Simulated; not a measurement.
Someone proposes this structure and relaxes it. [CH3O]+ (intended: SMILES C=[OH+]), positions of C1 and O2 exchanged.

```xyz
5

C      0.7284    -0.4800     0.0056
O     -0.3955     0.0009     0.0056
H     -1.2409    -0.7021     0.0400
H     -0.6228     1.0750    -0.0240
H      1.5308     0.1062    -0.0272
```
Charge +1, spin multiplicity 1.

Task: Describe the outcome of relaxing it with frozen-core CCSD(T)/def2-TZVP, restricted.

Result: After 10 energy evaluations the energy has fallen by 30.5 kcal/mol and it keeps the bonding that the shown geometry already has, which is not the intended one, SMILES [CH][OH2+]. The end point (Cs): minimum.

Final geometry:
```xyz
5

C      0.8016    -0.6394     0.0083
O     -0.4452     0.0076     0.0065
H     -1.2392    -0.5705     0.0370
H     -0.6149     0.9795    -0.0220
H      1.4977     0.2229    -0.0298
```

Another start of this set ends 79.3 kcal/mol lower at this level (the intended structure, SMILES C=[OH+]; Cs). The log notes that the restricted HF determinant, a minimum among restricted ones, is lowered by spin polarisation, as is common in HF with low-lying triplets, stretched bonds or diradicals. The multiplicity was held at 1; other spin states were not compared, and one may lie lower. Bonds are judged by distance (1.2 times the sum of covalent radii, 1.32 for bridging hydrogen, 1.5 where pieces are held stiffly; atoms across a flat four-ring of two O, N, S or halogen bridges, and doubly bridged s-block atoms, are not joined).

The first relaxation and Hessian took around 6 core-minutes (rough).
